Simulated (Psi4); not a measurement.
# C6H12 (3-methyl-1-pentene): wB97X/6-31G(d) (spherical functions)

What is the vertical singlet–triplet gap of C6H12 (3-methyl-1-pentene) at wB97X/6-31G* (spherical functions)? 

Program for the calculation: Psi4 1.11.

**1. The system as given**

C6H12 has 18 atoms, charge 0, and is taken as a singlet. As SMILES, `C=CC(C)CC`. The coordinates come from a PBE0-D4/def2-TZVP relaxation. This is one conformer, not always the lowest.

Some bond lengths: C1–C2 1.325 Å, C2–C3 1.495 Å, C3–C4 1.526 Å, C3–C5 1.531 Å, C5–C6 1.518 Å, C1–H7 1.086 Å, C1–H8 1.084 Å, C2–H9 1.091 Å, C3–H10 1.098 Å, C4–H11 1.092 Å, C4–H12 1.094 Å, C4–H13 1.093 Å, C5–H14 1.096 Å, C5–H15 1.097 Å, C6–H16 1.094 Å, C6–H17 1.092 Å. Some angles: C1–C2–C3 125.7°, C2–C3–C4 110.3°, C2–C3–C5 111.2°, C4–C3–C5 110.6°, C3–C5–C6 113.9°, C1–C2–H9 119.0°, C3–C2–H9 115.3°, C2–C1–H7 121.3°, C2–C1–H8 121.7°, C2–C3–H10 108.0°.

**2. The energy at wB97X/6-31G(d) (spherical functions)**

File input.inp:

```
memory 2200 MB

molecule {
  0 1
  C     -1.315800     1.817470    -0.694280
  C     -0.840960     0.980370     0.216650
  C     -0.391010    -0.422800    -0.038270
  C     -1.240690    -1.404020     0.763640
  C      1.092980    -0.596620     0.296430
  C      2.020100     0.230750    -0.575050
  H     -1.407880     1.524930    -1.736020
  H     -1.631100     2.821870    -0.435860
  H     -0.763320     1.313470     1.252510
  H     -0.526320    -0.633760    -1.106880
  H     -2.298220    -1.313410     0.507490
  H     -1.139200    -1.216750     1.837070
  H     -0.927980    -2.434320     0.574710
  H      1.345170    -1.658490     0.200800
  H      1.246470    -0.342550     1.352600
  H      1.905100    -0.034220    -1.630080
  H      3.066080     0.070280    -0.304280
  H      1.806590     1.297830    -0.481200
  symmetry c1
}

set basis 6-31G*
set puream true
set e_convergence 1e-09
set d_convergence 1e-08
set scf_type pk
set dft_radial_points 99
set dft_spherical_points 590

e, wfn = energy('wb97x', return_wfn=True)
oeprop(wfn, 'MAYER_INDICES', 'WIBERG_LOWDIN_INDICES', 'LOWDIN_CHARGES', title='WB97X')
```

Run with:

```console
$ psi4 -i input.inp -o input.out -n 1
```

input.out, shortened:

```text
[...]
  Running in c1 symmetry.
[...]
  Nuclear repulsion =  240.732335632275181
[...]
  Multiplicity = 1
[...]
  Nalpha       = 24
  Nbeta        = 24
[...]
    Number of basis functions: 108
[...]
   @RKS iter   1:  -235.56588748679570   -7.98555e-01   5.61615e-03 DIIS/ADIIS
[...]
   @RKS iter  12:  -235.77861984962306   -1.39266e-12   2.17534e-09 DIIS
[...]
    Orbital Energies [Eh]
    ---------------------
    Doubly Occupied:
       1A    -10.262893     2A    -10.259768     3A    -10.253450
       4A    -10.249123     5A    -10.246489     6A    -10.241611
       7A     -0.952168     8A     -0.876464     9A     -0.846871
      10A     -0.754493    11A     -0.711441    12A     -0.666704
      13A     -0.572233    14A     -0.563101    15A     -0.538948
      16A     -0.522121    17A     -0.517245    18A     -0.480497
      19A     -0.469081    20A     -0.444441    21A     -0.432862
      22A     -0.420540    23A     -0.415141    24A     -0.349371
[...]
  @RKS Final Energy:  -235.77861984962306
   => Energetics <=
    Nuclear Repulsion Energy =            240.7323356322751806
    One-Electron Energy =                -792.3866081369274070
    Two-Electron Energy =                 341.0348735186937006
    DFT Exchange-Correlation Energy =     -25.1592208636644905
    Empirical Dispersion Energy =           0.0000000000000000
    VV10 Nonlocal Energy =                  0.0000000000000000
    Total Energy =                       -235.7786198496230270
[...]
 Multipole Moments:
 ------------------------------------------------------------------------------------
     Multipole            Electronic (a.u.)      Nuclear  (a.u.)        Total (a.u.)
 ------------------------------------------------------------------------------------
 L = 1.  Multiply by 2.5417464519 to convert [e a0] to [Debye]
 Dipole X            :         -1.5971536            1.6262853            0.0291317
 Dipole Y            :          1.3716252           -1.4571433           -0.0855181
 Dipole Z            :         -0.0306223            0.0743413            0.0437190
 Magnitude           :                                                    0.1003660
[...]
```


**3. The triplet: energy and gradient at U-wB97X/6-31G(d) (spherical functions)**

File c6h12_ase.py:

```python
import numpy as np
from ase.calculators.psi4 import Psi4
from ase import Atoms

atoms = Atoms(['C', 'C', 'C', 'C', 'C', 'C', 'H', 'H', 'H', 'H', 'H', 'H', 'H', 'H', 'H', 'H', 'H', 'H'], positions=[
    [-1.315800, 1.817470, -0.694280],
    [-0.840960, 0.980370, 0.216650],
    [-0.391010, -0.422800, -0.038270],
    [-1.240690, -1.404020, 0.763640],
    [1.092980, -0.596620, 0.296430],
    [2.020100, 0.230750, -0.575050],
    [-1.407880, 1.524930, -1.736020],
    [-1.631100, 2.821870, -0.435860],
    [-0.763320, 1.313470, 1.252510],
    [-0.526320, -0.633760, -1.106880],
    [-2.298220, -1.313410, 0.507490],
    [-1.139200, -1.216750, 1.837070],
    [-0.927980, -2.434320, 0.574710],
    [1.345170, -1.658490, 0.200800],
    [1.246470, -0.342550, 1.352600],
    [1.905100, -0.034220, -1.630080],
    [3.066080, 0.070280, -0.304280],
    [1.806590, 1.297830, -0.481200],
])
calc = Psi4(atoms=atoms, method='wb97x', basis='6-31G*', memory='2200MB', num_threads=1, charge=0, multiplicity=3, label='c6h12', reference='uks')
calc.psi4.set_options({'puream': True, 'e_convergence': 1e-09, 'd_convergence': 1e-08, 'scf_type': 'pk', 'dft_radial_points': 99, 'dft_spherical_points': 590, 'maxiter': 100})
atoms.calc = calc

forces = atoms.get_forces()
print(f'energy: {atoms.get_potential_energy():.6f} eV')
print('forces / eV A^-1')
print(np.round(forces, 5))
```

Run with:

```console
$ python c6h12_ase.py
```

c6h12.dat, shortened:

```text
[...]
  Running in c1 symmetry.
[...]
  Nuclear repulsion =  240.732335632275181
[...]
  Multiplicity = 3
[...]
  Nalpha       = 25
  Nbeta        = 23
[...]
    Number of basis functions: 108
[...]
   @UKS iter   1:  -235.37959497547371   -6.12263e-01   5.59501e-03 ADIIS/DIIS
[...]
   @UKS iter  16:  -235.61032070983867   -5.22959e-12   4.99783e-09 DIIS
[...]
   @S^2 Observed:                2.007686985E+00
[...]
  @UKS Final Energy:  -235.61032070983867
   => Energetics <=
    Nuclear Repulsion Energy =            240.7323356322751806
    One-Electron Energy =                -792.1632617510667842
    Two-Electron Energy =                 341.0210268497491484
    DFT Exchange-Correlation Energy =     -25.2004214407962266
    Empirical Dispersion Energy =           0.0000000000000000
    VV10 Nonlocal Energy =                  0.0000000000000000
    Total Energy =                       -235.6103207098386747
  UHF NO Occupations:
  HONO-2 :   23  A 1.9984660
  HONO-1 :   24  A 1.0000000
[...]
  -Total Gradient:
     Atom            X                  Y                   Z
    ------   -----------------  -----------------  -----------------
       1        0.074945647649    -0.130246695845     0.146951164124
       2       -0.076386224843     0.130426142836    -0.150348986905
       3        0.002905830731    -0.011530846136     0.001224784763
       4        0.001867169694     0.004578147067    -0.001857058091
       5       -0.002023410987     0.004895148126    -0.002533756446
       6       -0.000940396545    -0.000330338688     0.001991082156
       7        0.000966807498    -0.002233251789     0.001352293916
       8        0.000824300179    -0.001145666750     0.002535817303
       9       -0.000845004947     0.001911603046    -0.000685710915
      10       -0.000004630777     0.001655615242     0.002546985211
      11        0.002076260315     0.000164436500     0.000387431285
      12       -0.000379792070    -0.000752130355    -0.001588053370
[...]
```

Standard output:

```text
energy: -6411.283388 eV
forces / eV A^-1
[[-3.85386e+00  6.69755e+00 -7.55653e+00]
 [ 3.92794e+00 -6.70678e+00  7.73126e+00]
 [-1.49420e-01  5.92940e-01 -6.29800e-02]
 [-9.60100e-02 -2.35420e-01  9.54900e-02]
 [ 1.04050e-01 -2.51720e-01  1.30290e-01]
 [ 4.83600e-02  1.69900e-02 -1.02390e-01]
 [-4.97200e-02  1.14840e-01 -6.95400e-02]
 [-4.23900e-02  5.89100e-02 -1.30400e-01]
 [ 4.34500e-02 -9.83000e-02  3.52600e-02]
 [ 2.40000e-04 -8.51400e-02 -1.30970e-01]
 [-1.06770e-01 -8.46000e-03 -1.99200e-02]
 [ 1.95300e-02  3.86800e-02  8.16600e-02]
 [ 9.43000e-03 -1.67240e-01 -1.45300e-02]
 [ 9.55800e-02 -1.36540e-01 -1.66400e-02]
 [-8.89000e-03  3.54200e-02  7.43500e-02]
 [-3.00000e-03 -3.08700e-02 -1.07770e-01]
 [ 1.04610e-01  4.72000e-03  2.00100e-02]
 [-4.30400e-02  1.60450e-01  4.44800e-02]]
```


**4. Results**

Level: wB97X/6-31G* (spherical functions).

```
                                        quantity          value
                           singlet: total energy  -235.77862 Eh
                          singlet: dipole moment         0.26 D
                            singlet: HOMO energy       -9.51 eV
                            singlet: LUMO energy        3.24 eV
                          singlet: HOMO–LUMO gap       12.74 eV
                           triplet: total energy  -235.61032 Eh
                          triplet: dipole moment         0.12 D
     triplet: HOMO energy (highest over α and β)       -4.92 eV
      triplet: LUMO energy (lowest over α and β)       -1.42 eV
                                   triplet: ⟨S²⟩          2.008
               triplet: largest force on an atom    10.963 eV/Å
vertical energy of the triplet above the singlet       4.580 eV
```

In words: At this shape the triplet lies 4.58 eV (106 kcal/mol) above the singlet.

Run times: of two timed runs behind this (inputs of 18 atoms), the shorter took 37 s of wall time and the longer 84 s, on one thread of Intel Xeon 6975P-C (Granite Rapids). The hosts were shared with other jobs.
